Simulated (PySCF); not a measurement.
Lewis adducts of In(CH3)3. Gas-phase values, no solvent. One relaxed conformer stands for each flexible species; it need not be the lowest. Strings in code marks are SMILES.

Computed with PBE-D3(BJ)/def2-TZVP // B3LYP-D3(BJ)/def2-SVP (PySCF). All candidates: neutral, multiplicity 1. Excitations are Tamm–Dancoff values on a coarser integration grid. The basis has no diffuse functions, so Rydberg states are missing or too high.

```yaml
HOMO–LUMO gap: 4.04 eV
dipole_moment: 2.16 D
S1 excitation (TDA): 4.35 eV
```

Which member has these values?
(A) `c1ccncc1`
(B) [In(CH3)3(CH3CN)]
(C) [In(CH3)3(CO)]
(D) `C#N`

A, `c1ccncc1`. The others give [In(CH3)3(CO)]: 3.02 eV, 1.12 D, 3.02 eV; `C#N`: 8.05 eV, 2.94 D, 8.05 eV; [In(CH3)3(CH3CN)]: 3.85 eV, 6.57 D, 3.85 eV
